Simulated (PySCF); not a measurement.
Delta-SCF ions had no search for a lower state. Excitations are Tamm–Dancoff values on a coarser integration grid. The basis has no diffuse functions, so Rydberg states are missing or too high.

## C₃H₈O, SMILES `CCOC` (C–C–O–C torsion 72°) (charge 0, multiplicity 1)

All values below come from ωB97X-D3(BJ)/def2-TZVP // PBE0-D3(BJ)/def2-TZVP (PySCF).

| Quantity | Result |
|---|---|
| HOMO | -9.87 eV |
| dipole moment | 1.30 D |
| HOMO–LUMO gap | 13.05 eV |
| LUMO | 3.18 eV |
| S1 excitation (TDA) | 8.05 eV |
| S1 oscillator strength | 0.028 |
| brightest of the four lowest singlets (TDA) | 9.21 eV |
| T1 excitation (TDA) | 7.78 eV |
| S1–T1 gap (TDA) | 0.27 eV |
| vertical ionisation energy (Delta-SCF) | 9.84 eV |
| total energy | -194.5004 Ha |
| cost | around 3 core-minutes (rough) |

```xyz
12

C     -1.3842    -0.3560    -0.2692
C     -0.4549     0.8158    -0.0218
O      0.8421     0.6341    -0.5383
C      1.6127    -0.2881     0.1801
H     -1.4312    -0.5864    -1.3358
H     -2.3922    -0.1109     0.0744
H     -1.0641    -1.2537     0.2636
H     -0.8434     1.7090    -0.5172
H     -0.3983     1.0342     1.0561
H      1.2355    -1.3146     0.0891
H      1.6552    -0.0283     1.2479
H      2.6229    -0.2551    -0.2290
```
Charge 0, spin multiplicity 1.
